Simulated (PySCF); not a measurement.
Isomers of C5H10O, mass 86.073 u with the commonest isotopes. Computed with CAM-B3LYP/def2-SVPD in PySCF (dipole) on a GFN2-xTB geometry, gas phase. One conformer each, none proved a minimum here; rigid rotors.

Problem. Order these by radius of gyration √(Σ m r²/M), largest first.
A. `[CH3:1][CH2:2][CH2:3][CH2:4][CH:5]=[O:6]` with C1–C2–C3–C4 180°, C2–C3–C4–C5 180°, C3–C4–C5–O6 0°
B. `[CH2:1]=[CH:2][O:3][CH:4]([CH3:5])[CH3:6]` with C1–C2–O3–C4 0°, C2–O3–C4–C5 -158°
C. `[CH2:1]1[CH2:2][CH2:3][O:4][CH2:5][CH2:6]1` with C6–C1–C2–C3 54°, C1–C2–C3–O4 -57°, C2–C3–O4–C5 60°, C3–O4–C5–C6 -60° (tetrahydropyran)
D. `[CH3:1][C:2](=[O:3])[CH:4]([CH3:5])[CH3:6]` with C1–C2–C4–C5 149°

Solution. A (2.106 Å), B (1.768 Å), D (1.710 Å), C (1.544 Å).

Problem. Order these by rotational constant B, smallest first.
A. `[OH:1][CH2:2][CH:3]1[CH2:4][CH2:5][CH2:6]1` with H–O1–C2–C3 -55°, O1–C2–C3–C4 75°, C2–C3–C4–C5 130°, C3–C4–C5–C6 -10°, C4–C5–C6–C3 10°, C2–C3–C6–C5 -130°
B. `[CH2:1]=[CH:2][O:3][CH:4]([CH3:5])[CH3:6]` with C1–C2–O3–C4 0°, C2–O3–C4–C5 -158°
C. `[CH3:1][C:2](=[O:3])[CH:4]([CH3:5])[CH3:6]` with C1–C2–C4–C5 149°
D. `[CH3:1][CH2:2][CH2:3][CH2:4][CH:5]=[O:6]` with C1–C2–C3–C4 180°, C2–C3–C4–C5 180°, C3–C4–C5–O6 0°
E. `[CH2:1]1[CH2:2][CH2:3][O:4][CH2:5][CH2:6]1` with C6–C1–C2–C3 54°, C1–C2–C3–O4 -57°, C2–C3–O4–C5 60°, C3–O4–C5–C6 -60° (tetrahydropyran)

Solution. D (1489 MHz), A (2259 MHz), B (2418 MHz), C (2828 MHz), E (4515 MHz).

Problem. Order these by rotational constant A, largest first.
A. `[OH:1][CH2:2][CH:3]1[CH2:4][CH2:5][CH2:6]1` with H–O1–C2–C3 -55°, O1–C2–C3–C4 75°, C2–C3–C4–C5 130°, C3–C4–C5–C6 -10°, C4–C5–C6–C3 10°, C2–C3–C6–C5 -130° (cyclobutanemethanol)
B. `[CH2:1]=[CH:2][O:3][CH:4]([CH3:5])[CH3:6]` with C1–C2–O3–C4 0°, C2–O3–C4–C5 -158°
C. `[CH2:1]1[CH2:2][CH2:3][O:4][CH2:5][CH2:6]1` with C6–C1–C2–C3 54°, C1–C2–C3–O4 -57°, C2–C3–O4–C5 60°, C3–O4–C5–C6 -60°
D. `[CH3:1][CH2:2][CH2:3][CH2:4][CH:5]=[O:6]` with C1–C2–C3–C4 180°, C2–C3–C4–C5 180°, C3–C4–C5–O6 0°

Solution. D (10347 MHz), A (8282 MHz), B (6378 MHz), C (4744 MHz).

```tsv
SMILES	point group	Ia (u·Å²)	Ib (u·Å²)	Ic (u·Å²)	κ	μa (D)	μb (D)	μc (D)
C=COC(C)C	C1	79.24	209.03	249.82	-0.82	0.64	0.67	0.57
CCCCC=O	Cs	48.84	339.31	375.67	-0.97	1.29	2.54	0.00
C1CCOCC1	Cs	106.53	111.93	192.08	0.78	1.44	0.00	0.67
CC(=O)C(C)C	C1	105.62	178.73	219.08	-0.58	0.61	2.40	1.70
OCC1CCC1	C1	61.02	223.71	259.78	-0.90	1.79	0.48	0.39
```

Time and hardware: 5 timed runs behind this (TDDFT CAM-B3LYP/def2-SVPD; inputs of 16 atoms) took 36 to 41 s of wall time each (median 38 s), on one thread (processor not recorded).
